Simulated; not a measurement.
A first try at a relaxed scan of one distance of FH2OSi, SMILES O[SiH]F, using the program through its Python package.

The script reads `fh2osi.xyz`:
```text
5

O    -0.85832   -0.78868    0.16171
Si    0.34522    0.19315    0.59728
F     0.10946    1.57566   -0.22630
H    -1.26081   -0.75064   -0.70861
H     1.66445   -0.22949    0.17592
```

`relaxed_scan_fh2osi.py`
```python
# -*- coding: utf-8 -*-
"""One bond of FH2OSi held at set lengths while the rest relaxes."""

import dft as az
import numpy as np

BASIS = "def2-SVP"
FUNCTIONAL = "pbe"

fh2osi = az.Crystal.molecule_from_extxyz("fh2osi.xyz")

job = (
    fh2osi.calculation()
    .basis(gaussian=BASIS)
    .functional(FUNCTIONAL)
)
symbols = [site.symbol for site in fh2osi.cartesian_sites]
pairs = [(0, 1), (0, 3), (1, 2), (1, 4)]
print("held (A)   E (eV)        ", "  ".join(f"{symbols[i]}{i}-{symbols[j]}{j}" for i, j in pairs))
for length in [1.48, 1.61, 1.74, 1.94, 2.18]:
    report = job.relax(constraints=[az.DistanceConstraint((0, 1), at=length)], force_tolerance=0.02, max_steps=60).run(threads=1).report
    xyz = np.array(report["positions_ang"])
    print(f"{length:6.2f} {report['free_energy_ev']:14.5f}  ", "  ".join(f"{np.linalg.norm(xyz[i] - xyz[j]):.3f}" for i, j in pairs))
```

```console
$ python relaxed_scan_fh2osi.py
held (A)   E (eV)         O0-Si1  O0-H3  Si1-F2  Si1-H4
DeckWarning: relax.constraints: the input's atoms, or those drawn, lie off the distances that are held; a relaxation that starts there is brought onto them ahead of its first SCF, by positions alone, an atom by 6.66e-2 Å at the most. With the symmetry detection on, the symmetry is detected on the input's atoms as so brought (as typed, where only the drawn atoms reach the distances), and notices that speak of the structure as typed mean those atoms
  1.48   -12659.28724   1.480  0.966  1.653  1.516
  1.61   -12659.96173   1.610  0.972  1.649  1.511
  1.74   -12659.97510   1.740  0.975  1.645  1.511
  1.94   -12659.41337   1.940  0.979  1.641  1.513
  2.18   -12658.47327   2.180  0.982  1.639  1.520
```
(Warnings from the package without file and line, repeats left out.)

No error stopped it. What is wrong with the input all the same?

The fault: an open-shell molecule is run without spin. The correction:

```diff
--- before
+++ after
@@ -15,2 +15,3 @@
     .functional(FUNCTIONAL)
+    .spin("collinear", total=1)
 )
```

With that change:

```console
$ python relaxed_scan_fh2osi.py
held (A)   E (eV)         O0-Si1  O0-H3  Si1-F2  Si1-H4
DeckWarning: relax.constraints: the input's atoms, or those drawn, lie off the distances that are held; a relaxation that starts there is brought onto them ahead of its first SCF, by positions alone, [...]
  1.48   -12659.30070   1.480  0.966  1.653  1.516
  1.61   -12659.97544   1.610  0.972  1.649  1.513
  1.74   -12659.98939   1.740  0.976  1.646  1.512
  1.94   -12659.42929   1.940  0.979  1.642  1.515
  2.18   -12658.49364   2.180  0.982  1.640  1.521
```
(Warnings from the package without file and line, shortened, repeats left out.)

Total energies depend on the basis set; only differences at equal settings carry meaning. The energies are electronic: no zero-point or thermal terms, and the basis set is short of its limit. The species is open-shell (spin multiplicity 2). Timing: 2.5 min on 1 thread of Arm Neoverse V1, with other jobs on the host, peak memory 0.21 GiB.
